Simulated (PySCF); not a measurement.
Core-level binding energies of `CSC=C=S`

Compound: C₃H₄S₂.
Numbering: `[CH3:1][S:2][CH:3]=[C:4]=[S:5]`

Geometry (PBE0-D3(BJ)/def2-SVP, Å), atoms numbered from 1 in this order:
```xyz
9
C3H4S2 angstrom
C     -1.4069   -0.1151    0.0115
S     -0.4342    1.0470   -0.9601
C      1.2021    0.6285   -0.4617
C      1.5599   -0.3268    0.3685
S      1.9774   -1.4643    1.3572
H     -1.1684   -1.1557   -0.2524
H     -2.4575    0.0867   -0.2369
H     -1.2538    0.0418    1.0892
H      1.9820    1.2557   -0.9078
```

Method used: PySCF, delta-SCF UKS SCAN, pcX-2 on the ionised atom, pcseg-1 elsewhere, spin-free X2C. Binding energies are ΔSCF values: E(core-ionised, relaxed orbitals) − E(ground state) at a fixed geometry, referred to the vacuum level.

What binding energy does each computed site have?

```csv
atom(s),bonded to,level,binding energy (eV),above the level's lowest (eV),count
C3,"S, C (double bond) and H",C 1s,291.02,0.00,1
C1,S and 3 H,C 1s,291.63,+0.61,1
S5,C (double bond),S 1s,2477.40,0.00,1
S2,2 C,S 1s,2477.54,+0.14,1
```

Lowest listed C 1s: C3, bonded to S, C (double bond) and H. Highest, 0.61 eV above it: C1, bonded to S and 3 H. Summing the Pauling electronegativity differences to the bonded atoms, each weighted by its formal bond order, gives -0.32 for the lowest site and -1.02 for the highest; the largest sum, -0.32, belongs to C3, 0.61 eV below the top. The smallest sum, -1.02, belongs to C1, 0.61 eV above the lowest.

The 2 S 1s values lie within 0.14 eV of each other; Gaussian lines of 0.5 eV full width would blend them into one maximum.

Which photon energy gives electrons from C 1s of C1 a kinetic energy of 150 eV, and what is their de Broglie wavelength?

hν = 291.63 + 150 = 441.63 eV, recoil neglected; λ = 12.264 Å/√(E/eV) = 1.00 Å.

Give the binding energy of C 1s of C1 in hartree and in kJ/mol.

291.63 eV = 10.7172 Eh = 28138 kJ/mol.

The list is incomplete; no value stands for C 1s of C4 (hole states with ⟨S²⟩ of 1 or more are left out). The structure is a single PBE0-D3(BJ)/def2-SVP conformer in the gas phase; no vibrational or solvent corrections.

Run time: the PySCF run behind this (9 atoms in its input) needed 39 s on one thread (processor not recorded).
